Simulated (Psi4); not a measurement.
**S2F2 (Thio-thionyl fluoride) at wB97X-D/aug-cc-pVDZ (density fitting with def2-universal-jkfit, sweep point 3)**

What is the vertical singlet–triplet gap of S2F2 (Thio-thionyl fluoride) at wB97X-D/aug-cc-pVDZ (density fitting with def2-universal-jkfit, sweep point 3)? Input form: a Python script.

The results are computed with Psi4 1.11.

2 further runs of the same task are left out: 2 set aside as unsound or not needed.

### 1 The molecule

S2F2: 4 atoms, total charge 0, spin state singlet. As SMILES, `FS(F)=S`. The shape is that of a GFN2-xTB optimisation.

Bond lengths: F1–S2 1.681 Å, S2–F3 1.682 Å, S2–S4 1.873 Å. Angles: F1–S2–F3 90.0°, F1–S2–S4 108.4°, F3–S2–S4 108.4°.

### 2 The energy at wB97X-D/aug-cc-pVDZ (density fitting with def2-universal-jkfit, sweep point 3)

job.py

```python
import psi4

psi4.set_memory('1600 MB')
psi4.set_num_threads(1)
psi4.core.set_output_file('run.log', False)

geom = psi4.geometry("""
0 1
F      0.766610     0.341640     1.237090
S     -0.514710    -0.073220     0.231030
F      0.333030    -1.428520    -0.291570
S     -0.584940     1.160090    -1.176550
units angstrom
symmetry c1
""")

psi4.set_options({
    'basis': 'aug-cc-pVDZ',
    'puream': True,
    'scf_type': 'df',
    'dft_radial_points': 99,
    'dft_spherical_points': 590,
    'df_basis_scf': 'def2-universal-jkfit',
})

e_tot = psi4.energy('wb97x-d', molecule=geom)
print(f'total energy {e_tot:.8f} hartree = {e_tot * 27.211386:.5f} eV')
for k, v in sorted(psi4.core.scalar_variables().items()):
    print(f'{k:45s} {v:18.10f}')
```

Started as:

```
python job.py
```

run.log:

```text
[...]
  Running in c1 symmetry.
[...]
  Nuclear repulsion =  233.814951638961475
[...]
  Multiplicity = 1
[...]
  Nalpha       = 25
  Nbeta        = 25
[...]
    Number of basis functions: 100
[...]
   @DF-RKS iter   1:  -995.86401641588395   -9.38765e-02   5.51814e-03 ADIIS/DIIS
[...]
   @DF-RKS iter   9:  -995.99095140814200   -4.24475e-08   5.01963e-07 DIIS
[...]
    Orbital Energies [Eh]
    ---------------------
    Doubly Occupied:
       1A    -89.291042     2A    -89.088399     3A    -24.875027
       4A    -24.874766     5A     -8.285077     6A     -8.109489
       7A     -6.234280     8A     -6.233724     9A     -6.225325
      10A     -6.059412    11A     -6.052556    12A     -6.049909
      13A     -1.358216    14A     -1.314980    15A     -0.985408
      16A     -0.781773    17A     -0.655399    18A     -0.622876
      19A     -0.597852    20A     -0.551334    21A     -0.543885
      22A     -0.521519    23A     -0.462105    24A     -0.404057
      25A     -0.379235
[...]
  @DF-RKS Final Energy:  -995.99095140814200
   => Energetics <=
    Nuclear Repulsion Energy =            233.8149516389614746
    One-Electron Energy =               -1842.5190173163214240
    Two-Electron Energy =                 665.0668054126250581
    DFT Exchange-Correlation Energy =     -52.3532914126782885
    Empirical Dispersion Energy =          -0.0003997307288943
    VV10 Nonlocal Energy =                  0.0000000000000000
    Total Energy =                       -995.9909514081419957
[...]
 Multipole Moments:
 ------------------------------------------------------------------------------------
     Multipole            Electronic (a.u.)      Nuclear  (a.u.)        Total (a.u.)
 ------------------------------------------------------------------------------------
 L = 1.  Multiply by 2.5417464519 to convert [e a0] to [Debye]
 Dipole X            :          0.7312007           -1.3230281           -0.5918274
 Dipole Y            :         -1.1456443            1.3076640            0.1620198
 Dipole Z            :          1.1200165           -1.1375940           -0.0175775
 Magnitude           :                                                    0.6138559
[...]
```

On the terminal:

```text
total energy -995.99095141 hartree = -27102.29423 eV
CURRENT ENERGY                                   -995.9909514081
CURRENT REFERENCE ENERGY                         -995.9909514081
DD SOLVATION ENERGY                                 0.0000000000
DFT FUNCTIONAL TOTAL ENERGY                      -995.9905516774
DFT TOTAL ENERGY                                 -995.9909514081
DFT VV10 ENERGY                                     0.0000000000
DFT XC ENERGY                                     -52.3532914127
DISPERSION CORRECTION ENERGY                       -0.0003997307
GRID ELECTRONS ALPHA                               24.9999987550
GRID ELECTRONS BETA                                24.9999987550
GRID ELECTRONS TOTAL                               49.9999975101
NUCLEAR REPULSION ENERGY                          233.8149516390
ONE-ELECTRON ENERGY                             -1842.5190173163
PCM POLARIZATION ENERGY                             0.0000000000
PE ENERGY                                           0.0000000000
SCF ITERATION ENERGY                             -995.9909514081
SCF ITERATIONS                                      9.0000000000
SCF TOTAL ENERGY                                 -995.9909514081
TWO-ELECTRON ENERGY                               665.0668054126
WB97X-D DISPERSION CORRECTION ENERGY               -0.0003997307
XC GRID RADIAL POINTS                              99.0000000000
XC GRID SPHERICAL POINTS                          590.0000000000
XC GRID TOTAL POINTS                           227125.0000000000
```

It took 14 s on 1 thread of Intel Xeon Platinum 8259CL at 2.50GHz (Skylake/Cascade Lake), shared host; peak memory 0.93 GiB.

### 3 The triplet at the same level

f2s2.py

```python
import psi4

psi4.set_memory(1600000000)
psi4.set_num_threads(1)
psi4.set_output_file('output.dat', False)

m = psi4.geometry("""
0 3
F      0.766610     0.341640     1.237090
S     -0.514710    -0.073220     0.231030
F      0.333030    -1.428520    -0.291570
S     -0.584940     1.160090    -1.176550
symmetry c1
""")

psi4.set_options({
    'basis': 'aug-cc-pVDZ',
    'reference': 'uks',
    'puream': True,
    'scf_type': 'df',
    'dft_radial_points': 99,
    'dft_spherical_points': 590,
    'df_basis_scf': 'def2-universal-jkfit',
    'maxiter': 150,
})

E, wfn = psi4.energy('wb97x-d', molecule=m, return_wfn=True)
print(f'total energy {E:.8f} hartree = {E * 27.211386:.5f} eV')
for k, v in sorted(psi4.core.scalar_variables().items()):
    print(f'{k:45s} {v:18.10f}')
```

Started as:

```
python f2s2.py
```

output.dat:

```text
[...]
  Running in c1 symmetry.
[...]
  Nuclear repulsion =  233.814951638961475
[...]
  Multiplicity = 3
[...]
  Nalpha       = 26
  Nbeta        = 24
[...]
    Number of basis functions: 100
[...]
   @DF-UKS iter   1:  -995.76027041960015    9.86948e-03   5.05026e-03 DIIS/ADIIS
[...]
   @DF-UKS iter  11:  -995.86602195705711   -5.99328e-07   9.97863e-07 DIIS
[...]
   @S^2 Observed:                2.012780930E+00
[...]
    Orbital Energies [Eh]
    ---------------------
    Alpha Occupied:
       1A    -89.236969     2A    -89.133922     3A    -24.858867
       4A    -24.858485     5A     -8.239207     6A     -8.153663
       7A     -6.188135     8A     -6.186179     9A     -6.182861
      10A     -6.107357    11A     -6.099958    12A     -6.091405
      13A     -1.348173    14A     -1.305597    15A     -1.000650
      16A     -0.797813    17A     -0.654509    18A     -0.625615
      19A     -0.599511    20A     -0.550372    21A     -0.533425
      22A     -0.508699    23A     -0.470764    24A     -0.437216
      25A     -0.432884    26A     -0.253763
    Alpha Virtual:
[...]
  @DF-UKS Final Energy:  -995.86602195705711
   => Energetics <=
    Nuclear Repulsion Energy =            233.8149516389614746
    One-Electron Energy =               -1842.7080777355740793
    Two-Electron Energy =                 665.4117565972924240
    DFT Exchange-Correlation Energy =     -52.3842527270080751
    Empirical Dispersion Energy =          -0.0003997307288943
    VV10 Nonlocal Energy =                  0.0000000000000000
    Total Energy =                       -995.8660219570571144
[...]
 Multipole Moments:
 ------------------------------------------------------------------------------------
     Multipole            Electronic (a.u.)      Nuclear  (a.u.)        Total (a.u.)
 ------------------------------------------------------------------------------------
 L = 1.  Multiply by 2.5417464519 to convert [e a0] to [Debye]
 Dipole X            :          0.7923578           -1.3230281           -0.5306703
 Dipole Y            :         -0.8328091            1.3076640            0.4748550
 Dipole Z            :          0.7408931           -1.1375940           -0.3967009
 Magnitude           :                                                    0.8151502
[...]
```

The script printed:

```text
total energy -995.86602196 hartree = -27098.89473 eV
CURRENT ENERGY                                   -995.8660219571
CURRENT REFERENCE ENERGY                         -995.8660219571
DD SOLVATION ENERGY                                 0.0000000000
DFT FUNCTIONAL TOTAL ENERGY                      -995.8656222263
DFT TOTAL ENERGY                                 -995.8660219571
DFT VV10 ENERGY                                     0.0000000000
DFT XC ENERGY                                     -52.3842527270
DISPERSION CORRECTION ENERGY                       -0.0003997307
GRID ELECTRONS ALPHA                               25.9999987279
GRID ELECTRONS BETA                                23.9999987579
GRID ELECTRONS TOTAL                               49.9999974858
NUCLEAR REPULSION ENERGY                          233.8149516390
ONE-ELECTRON ENERGY                             -1842.7080777356
PCM POLARIZATION ENERGY                             0.0000000000
PE ENERGY                                           0.0000000000
SCF ITERATION ENERGY                             -995.8660219571
SCF ITERATIONS                                     11.0000000000
SCF TOTAL ENERGY                                 -995.8660219571
TWO-ELECTRON ENERGY                               665.4117565973
WB97X-D DISPERSION CORRECTION ENERGY               -0.0003997307
XC GRID RADIAL POINTS                              99.0000000000
XC GRID SPHERICAL POINTS                          590.0000000000
XC GRID TOTAL POINTS                           227125.0000000000
```

It took 20 s on 1 thread of Intel Xeon Platinum 8259CL at 2.50GHz (Skylake/Cascade Lake), shared host; peak memory 0.93 GiB.

### 4 What came out

Level: wB97X-D/aug-cc-pVDZ (density fitting with def2-universal-jkfit, sweep point 3).

| quantity | value |
| --- | --- |
| singlet: total energy | -995.99095 Eh |
| singlet: dipole moment | 1.56 D |
| singlet: HOMO energy | -10.32 eV |
| singlet: LUMO energy | -1.19 eV |
| singlet: HOMO–LUMO gap | 9.13 eV |
| singlet: dispersion energy | -1.05 kJ/mol |
| triplet: total energy | -995.86602 Eh |
| triplet: dipole moment | 2.07 D |
| triplet: HOMO energy (highest over α and β) | -6.91 eV |
| triplet: LUMO energy (lowest over α and β) | -4.56 eV |
| triplet: dispersion energy | -1.05 kJ/mol |
| triplet: ⟨S²⟩ | 2.013 |
| vertical energy of the triplet above the singlet | 3.400 eV |

What this shows: At this shape the triplet lies 3.40 eV (328 kJ/mol) above the singlet.
